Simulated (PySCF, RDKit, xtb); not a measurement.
# SiHSF: a search for the lowest isomer

Only the formula SiHSF is given. Aim: find the structure of lowest free energy at 298.15 K, then its properties.

Plan: many cheap relaxations first (GFN2-xTB), then density-functional screening, relaxation at PBE0-D4/def2-SVP, vibrations (at GFN2-xTB) and a final energy. The numbers are computed, not measured.

1 further run of the same task is left out (set aside as unsound or not needed).

## Step 1: Drawing up candidates

All bonding patterns within simple valence rules are listed by program: one Lewis structure each, at most two rings and one unusual centre or charged pair. O–O, O–halogen and N–halogen bonds and N–N–N chains are not drawn. That gives 5 candidates.

| label | SMILES | spin |
| --- | --- | --- |
| c033 | F[SH]=[Si] | triplet |
| c127 | F[SH]=[Si] | singlet |
| c532 | FS#[SiH] | singlet |
| c915 | F[SiH]=S | singlet |
| c943 | F[Si]#[SH] | singlet |

Candidates are built by distance geometry, with a force field where one applies, in up to four conformers (letters a to d). 10 starts with atoms placed at random are added, to find patterns that the rules miss.

## Step 2: Cheap relaxation of all starts

All 16 starts are relaxed the same way. One of them, c437 (atoms placed at random), in full:

The input, start.xyz:

```xyz
4
c437
F     -1.511930     0.529010     0.232940
S      1.040820     0.646470     1.216420
Si     0.215970    -0.794810     0.265490
H     -0.482010    -0.694910     1.336940
```

Command:

```bash
$ xtb start.xyz --gfn 2 --opt
```

The program printed, cut to the lines that bear on the results:

```text
* xtb version 6.7.1
[...]
          :  # basis functions                  25          :
[...]
          :  # electrons                        18          :
[...]
          :  Hamiltonian                  GFN2-xTB          :
[...]
          :  net charge                          0          :
          :  unpaired electrons                  0          :
[...]
   *** convergence criteria satisfied after 15 iterations ***
[...]
   *** GEOMETRY OPTIMIZATION CONVERGED AFTER 15 ITERATIONS ***
[...]
   *** convergence criteria satisfied after 3 iterations ***
[...]
         ::                     SUMMARY                     ::
         :::::::::::::::::::::::::::::::::::::::::::::::::::::
         :: total energy             -10.298847110706 Eh    ::
         :: gradient norm              0.000177631473 Eh/a0 ::
         :: HOMO-LUMO gap              3.144593311582 eV    ::
         ::.................................................::
         :: SCC energy               -10.350647890645 Eh    ::
         :: -> isotropic ES            0.026191300947 Eh    ::
         :: -> anisotropic ES          0.001691878879 Eh    ::
         :: -> anisotropic XC         -0.013853467835 Eh    ::
         :: -> dispersion             -0.002105802130 Eh    ::
         :: repulsion energy           0.051800779939 Eh    ::
         :: add. restraining           0.000000000000 Eh    ::
         :: total charge              -0.000000000000 e     ::
         :::::::::::::::::::::::::::::::::::::::::::::::::::::
[...]
         9        2.0000           -0.3915264             -10.6540 (HOMO)
        10                         -0.2759647              -7.5094 (LUMO)
[...]
          | TOTAL ENERGY              -10.298847110706 Eh   |
          | GRADIENT NORM               0.000177631473 Eh/α |
          | HOMO-LUMO GAP               3.144593311582 eV   |
           -------------------------------------------------
[...]
```

## Step 3: Distinct minima at GFN2-xTB

16 of the 16 relaxations converged; the search merged 11 into others by its test of bonds and energy. 5 distinct structures remain:

| label | start | SMILES after | spin | energy (kcal/mol) | note |
| --- | --- | --- | --- | --- | --- |
| c437 | random and drawn | F[SiH]=S | singlet | 0.0 |  |
| c127a | drawn and random | [F][Si][SH] ‡ | singlet | 28.5 | bonds changed |
| c898 | random | [F][Si][SH] ‡ | singlet | 28.6 |  |
| c633 | random and drawn | [F][S][SiH] ‡ | singlet | 77.3 |  |
| c033a | drawn | [F][Si][SH] ‡ | triplet | 87.7 | bonds changed |

‡ marks the bonded skeleton alone, with all bonds drawn single: no Lewis structure was assigned that passes a check against the bond lengths.

GFN2-xTB has no spin polarisation, so it can't rank spin states and is rough for open shells.

## Step 4: Second filter: single points

A choice of the minima (the low ones first, few conformers of a pattern, up to a cap) and the lowest that fell apart get a single point at r2SCAN-D4/def2-SVP on the tight-binding geometry, and one at HF/STO-3G for comparison. Some singlets are also tried as triplets at the same geometry (label ending in t). The first, c437:

The input, calc.py:

```python
# F[SiH]=S
from pyscf import gto, dft

system = gto.M(
    atom=[
    ('F', (-1.436463, 0.430903, 0.021987)),
    ('S', (1.549977, 0.816487, 0.996169)),
    ('Si', (-0.160509, -0.145796, 0.805390)),
    ('H', (-0.690155, -1.415835, 1.228245)),
],
    basis='def2-svp',
    spin=0,
    verbose=3,
    max_memory=3720,
)

mf = dft.RKS(system, xc='r2scan')
mf = mf.density_fit(auxbasis='def2-universal-jkfit')
mf.grids.level = 3
mf.disp = 'd4'
mf.max_cycle = 100
mf.conv_tol = 1e-09
mf.kernel()
if not mf.converged:
    mf = mf.newton().run(mf.mo_coeff, mf.mo_occ)

e_final = mf.e_tot
print('E = %.10f Eh' % e_final)
```

Command:

```bash
$ OMP_NUM_THREADS=2 python calc.py
```

The program printed:

```text
<dir> SyntaxWarning: invalid escape sequence '\W'
  S = {(paw_set(r)[0], bool(re.search(r"spin_orbit\W+true|paw_fr", str((r.get("files") or {}).get("input") or "")) or re.search("(?i)spin.orbit\W+(value\W+)?(true|yes)|value\W+spin-orbit", json.dumps(r.get("inputs"), default=str)))) for r in records}
converged SCF energy = -787.800217782654
E = -787.8002177827 Eh
```

Run time: 3.3 s. Hardware: 2 threads of Arm Neoverse V1, shared host; peak memory 0.28 GiB.

Relative energies in kcal/mol, each column from its lowest structure that stays in one piece:

| label | SMILES | spin | GFN2-xTB | HF/STO-3G | r2SCAN-D4/def2-SVP |
| --- | --- | --- | --- | --- | --- |
| c437 | F[SiH]=S | singlet | 0.0 | 22.9 | 0.0 |
| c898 | [F][Si][SH] ‡ | singlet | 28.6 | 0.0 | 7.6 |
| c127a | [F][Si][SH] ‡ | singlet | 28.5 | 0.8 | 8.2 |
| c898t | [F][Si][SH] ‡ | triplet | – | – | 64.5 |
| c633 | [F][S][SiH] ‡ | singlet | 77.3 | 47.8 | 78.2 |
| c437t | F[SiH]=S | triplet | – | – | 82.2 |

‡ marks the bonded skeleton alone, with all bonds drawn single: no Lewis structure was assigned that passes a check against the bond lengths.

## Step 5: Relaxing the best candidates

3 candidates are relaxed at PBE0-D4/def2-SVP (chosen among the lowest in one piece). The first, c437:

The input, start.xyz:

```xyz
4

F     -1.436463     0.430903     0.021987
S      1.549977     0.816487     0.996169
Si    -0.160509    -0.145796     0.805390
H     -0.690155    -1.415835     1.228245
```

The input, calc.py:

```python
from pyscf import gto, dft
from pyscf.geomopt.geometric_solver import kernel as optimise

molecule = gto.M(
    atom='start.xyz',
    spin=0,
    verbose=3,
    max_memory=3720,
    charge=0,
    basis='def2-svp',
)

ks = dft.RKS(molecule)
ks.xc = 'pbe0'
ks = ks.density_fit(auxbasis='def2-universal-jkfit')
ks.disp = 'd4'
ks.grids.level = 3
ks.conv_tol = 1e-09
ks.max_cycle = 100
converged, mol_eq = optimise(ks, maxsteps=120, convergence_set='GAU')
print('converged:', converged)
print(mol_eq.tostring())

ks.reset(mol_eq)
molecule = mol_eq
ks.kernel()
if not ks.converged:
    ks = ks.newton().run(ks.mo_coeff, ks.mo_occ)
energy = ks.e_tot
print('Final energy', energy)
```

Command:

```bash
$ OMP_NUM_THREADS=2 python calc.py
```

The program printed:

```text
<dir> SyntaxWarning: invalid escape sequence '\W'
  S = {(paw_set(r)[0], bool(re.search(r"spin_orbit\W+true|paw_fr", str((r.get("files") or {}).get("input") or "")) or re.search("(?i)spin.orbit\W+(value\W+)?(true|yes)|value\W+spin-orbit", json.dumps(r.get("inputs"), default=str)))) for r in records}

#|     Arguments passed to driver run_optimizer():      |#
convergence_set           GAU
maxiter                   120
----------------------------------------------------------
Custom engine selected.
Bonds will be generated from interatomic distances less than 1.20 times sum of covalent radii
12 internal coordinates being used (instead of 12 Cartesians)
Internal coordinate system (atoms numbered from 1):
Distance 1-3
Distance 2-3
Distance 3-4
Angle 1-3-4
Angle 2-3-4
Out-of-Plane 3-1-2-4
Translation-X 1-4
Translation-Y 1-4
Translation-Z 1-4
Rotation-A 1-4
Rotation-B 1-4
Rotation-C 1-4
> ===== Optimization Info: ====
> Job type: Energy minimization
> Maximum number of optimization cycles: 120
> Initial / maximum trust radius (Angstrom): 0.100 / 0.300
> Convergence Criteria:
> Will converge when all 5 criteria are reached:
>  |Delta-E| < 1.00e-06
>  RMS-Grad  < 3.00e-04
>  Max-Grad  < 4.50e-04
>  RMS-Disp  < 1.20e-03
>  Max-Disp  < 1.80e-03
> === End Optimization Info ===

Geometry optimization cycle 1
Cartesian coordinates (Angstrom)
 Atom        New coordinates             dX        dY        dZ
   F  -1.436463   0.430903   0.021987    0.000000  0.000000  0.000000
   S   1.549977   0.816487   0.996169    0.000000  0.000000 -0.000000
  Si  -0.160509  -0.145796   0.805390    0.000000  0.000000  0.000000
   H  -0.690155  -1.415835   1.228245    0.000000  0.000000  0.000000

WARN: Mole.unit (angstrom) is changed to Bohr

converged SCF energy = -787.536887606742
--------------- DFRKS_Scanner gradients ---------------
         x                y                z
0 F     0.0049031481    -0.0050424807     0.0044888355
1 S     0.0212854811     0.0152207714     0.0007699719
2 Si    -0.0257993731    -0.0268184560     0.0032002813
3 H    -0.0003154411     0.0166638424    -0.0083737402
----------------------------------------------
cycle 1: E = -787.536887607  dE = -787.537  norm(grad) = 0.0499793
Step    0 : Gradient = 2.499e-02/3.735e-02 (rms/max) Energy = -787.5368876067
Hessian Eigenvalues: 4.50000e-02 5.00000e-02 5.00000e-02 ... 1.98249e-01 3.80286e-01 5.03607e-01

Geometry optimization cycle 2
Cartesian coordinates (Angstrom)
 Atom        New coordinates             dX        dY        dZ
   F  -1.450906   0.461167  -0.000483   -0.014443  0.030264 -0.022470
   S   1.529161   0.785212   1.003272   -0.020816 -0.031275  0.007103
  Si  -0.169230  -0.118338   0.788493   -0.008721  0.027458 -0.016897
   H  -0.649299  -1.443285   1.256895    0.040856 -0.027450  0.028650
converged SCF energy = -787.53952798152
--------------- DFRKS_Scanner gradients ---------------
         x                y                z
0 F    -0.0000691607    -0.0006570328     0.0003438405
1 S     0.0037838845     0.0028817354     0.0000173525
2 Si    -0.0013946316    -0.0010416967     0.0000765464
3 H    -0.0022498224    -0.0011512807    -0.0003466394
----------------------------------------------
cycle 2: E = -787.539527982  dE = -0.00264037  norm(grad) = 0.00572018
Step    1 : Displace = 4.314e-02/5.753e-02 (rms/max) Trust = 1.000e-01 (=) Grad = 2.860e-03/4.756e-03 (rms/max) E (change) = -787.5395279815 (-2.640e-03) Quality = 1.112
Hessian Eigenvalues: 4.50019e-02 4.99893e-02 5.00000e-02 ... 2.20507e-01 3.49930e-01 5.04427e-01

Geometry optimization cycle 3
Cartesian coordinates (Angstrom)
 Atom        New coordinates             dX        dY        dZ
   F  -1.458174   0.464727  -0.006582   -0.007268  0.003560 -0.006099
   S   1.521642   0.771871   1.007392   -0.007519 -0.013341  0.004119
  Si  -0.174908  -0.114354   0.781408   -0.005678  0.003984 -0.007086
   H  -0.632293  -1.439037   1.261489    0.017006  0.004248  0.004594
converged SCF energy = -787.53963361214
--------------- DFRKS_Scanner gradients ---------------
         x                y                z
0 F    -0.0006248127    -0.0000418919    -0.0000869094
1 S    -0.0007671007    -0.0004035392    -0.0000277375
2 Si     0.0019142505     0.0007414125     0.0001797168
3 H    -0.0004536377    -0.0002676170     0.0000264667
----------------------------------------------
cycle 3: E = -787.539633612  dE = -0.000105631  norm(grad) = 0.00238248
Step    2 : Displace = 1.387e-02/1.868e-02 (rms/max) Trust = 1.414e-01 (+) Grad = 1.191e-03/2.061e-03 (rms/max) E (change) = -787.5396336121 (-1.056e-04) Quality = 1.001
Hessian Eigenvalues: 4.51928e-02 4.96990e-02 5.00000e-02 ... 2.16007e-01 3.95195e-01 5.08588e-01

Geometry optimization cycle 4
Cartesian coordinates (Angstrom)
 Atom        New coordinates             dX        dY        dZ
   F  -1.456112   0.467320  -0.010117    0.002062  0.002592 -0.003535
   S   1.518422   0.772100   1.004305   -0.003219  0.000230 -0.003087
  Si  -0.178935  -0.115572   0.783844   -0.004026 -0.001218  0.002436
   H  -0.630252  -1.441944   1.261495    0.002040 -0.002907  0.000006
converged SCF energy = -787.539636070455
--------------- DFRKS_Scanner gradients ---------------
         x                y                z
0 F    -0.0000081524     0.0003273320    -0.0002251091
1 S    -0.0004894755    -0.0001470130    -0.0002674090
2 Si     0.0004916574    -0.0000431427     0.0006813570
3 H     0.0000752288    -0.0000945977    -0.0000918364
----------------------------------------------
cycle 4: E = -787.53963607  dE = -2.45832e-06  norm(grad) = 0.0011052
Step    3 : Displace = 4.213e-03/4.982e-03 (rms/max) Trust = 2.000e-01 (+) Grad = 5.526e-04/8.413e-04 (rms/max) E (change) = -787.5396360705 (-2.458e-06) Quality = 0.376
Hessian Eigenvalues: 4.53773e-02 4.99968e-02 5.00000e-02 ... 3.29809e-01 3.39497e-01 4.92592e-01

Geometry optimization cycle 5
Cartesian coordinates (Angstrom)
 Atom        New coordinates             dX        dY        dZ
   F  -1.459002   0.465069  -0.010905   -0.002890 -0.002251 -0.000787
   S   1.518428   0.771791   1.005507    0.000006 -0.000309  0.001202
  Si  -0.179138  -0.116109   0.779196   -0.000203 -0.000537 -0.004648
   H  -0.630111  -1.440431   1.261678    0.000141  0.001513  0.000183
converged SCF energy = -787.539638947573
--------------- DFRKS_Scanner gradients ---------------
         x                y                z
0 F    -0.0000133630     0.0001213242     0.0000573969
1 S     0.0001027853     0.0000639107     0.0000635261
2 Si    -0.0001025874    -0.0002731339    -0.0000504484
3 H     0.0000830129     0.0001216465     0.0000228078
----------------------------------------------
cycle 5: E = -787.539638948  dE = -2.87712e-06  norm(grad) = 0.00038309
Step    4 : Displace = 2.760e-03/3.696e-03 (rms/max) Trust = 2.000e-01 (=) Grad = 1.915e-04/2.961e-04 (rms/max) E (change) = -787.5396389476 (-2.877e-06) Quality = 0.720
Hessian Eigenvalues: 4.10599e-02 4.99987e-02 4.99998e-02 ... 2.90038e-01 3.47882e-01 4.90706e-01

Geometry optimization cycle 6
Cartesian coordinates (Angstrom)
 Atom        New coordinates             dX        dY        dZ
   F  -1.460470   0.462596  -0.012705   -0.001468 -0.002473 -0.001800
   S   1.518227   0.771511   1.004595   -0.000202 -0.000280 -0.000912
  Si  -0.180246  -0.114898   0.779337   -0.001109  0.001211  0.000141
   H  -0.630379  -1.440400   1.260161   -0.000268  0.000031 -0.001517
converged SCF energy = -787.539638872182
--------------- DFRKS_Scanner gradients ---------------
         x                y                z
0 F    -0.0000393756    -0.0000708346     0.0000575666
1 S     0.0001877733    -0.0000395964     0.0000413931
2 Si    -0.0001229118     0.0001326695     0.0000626018
3 H     0.0000366106     0.0000196487    -0.0000599578
----------------------------------------------
cycle 6: E = -787.539638872  dE = 7.53913e-08  norm(grad) = 0.000300617
Step    5 : Displace = 1.457e-03/1.983e-03 (rms/max) Trust = 2.000e-01 (=) Grad = 1.503e-04/1.963e-04 (rms/max) E (change) = -787.5396388722 (+7.539e-08) Quality = -0.105
Hessian Eigenvalues: 2.54387e-02 4.99904e-02 4.99999e-02 ... 3.37648e-01 4.25992e-01 4.88466e-01

Geometry optimization cycle 7
Cartesian coordinates (Angstrom)
 Atom        New coordinates             dX        dY        dZ
   F  -1.460750   0.461576  -0.014684   -0.000280 -0.001020 -0.001979
   S   1.516336   0.772416   1.003232   -0.001891  0.000905 -0.001363
  Si  -0.180901  -0.115977   0.777818   -0.000655 -0.001079 -0.001519
   H  -0.631170  -1.441294   1.259683   -0.000791 -0.000894 -0.000478
converged SCF energy = -787.53963942759
--------------- DFRKS_Scanner gradients ---------------
         x                y                z
0 F     0.0000322724    -0.0000140714     0.0000875850
1 S     0.0000586173    -0.0000304917     0.0000165753
2 Si    -0.0000312746     0.0001312731     0.0000077334
3 H     0.0000021363    -0.0000435699    -0.0000094031
----------------------------------------------
cycle 7: E = -787.539639428  dE = -5.55408e-07  norm(grad) = 0.000183883
Step    6 : Displace = 7.021e-04/7.941e-04 (rms/max) Trust = 7.286e-04 (-) Grad = 9.194e-05/1.352e-04 (rms/max) E (change) = -787.5396394276 (-5.554e-07) Quality = 0.900
Hessian Eigenvalues: 2.54387e-02 4.99904e-02 4.99999e-02 ... 3.37648e-01 4.25992e-01 4.88466e-01
Converged! =D

converged: True
F          -1.46075016        0.46157579       -0.01468374
S           1.51633575        0.77241607        1.00323159
Si         -0.18090139       -0.11597705        0.77781791
H          -0.63117021       -1.44129401        1.25968317
converged SCF energy = -787.539639427759
Final energy -787.5396394277594
```

Wall time 12 s (2 threads of Arm Neoverse V1, shared host); peak memory 0.54 GiB.

Energy change by step (eV): 0.0000, -0.0718, -0.0747, -0.0748, -0.0749, -0.0749, -0.0749.

After the run. Bond lengths: F1–Si3 1.612 Å, S2–Si3 1.929 Å, Si3–H4 1.480 Å. Angles: F1–Si3–S2 126.2°, F1–Si3–H4 103.8°, S2–Si3–H4 129.9°.

(Part 1 of 3 ends here.)
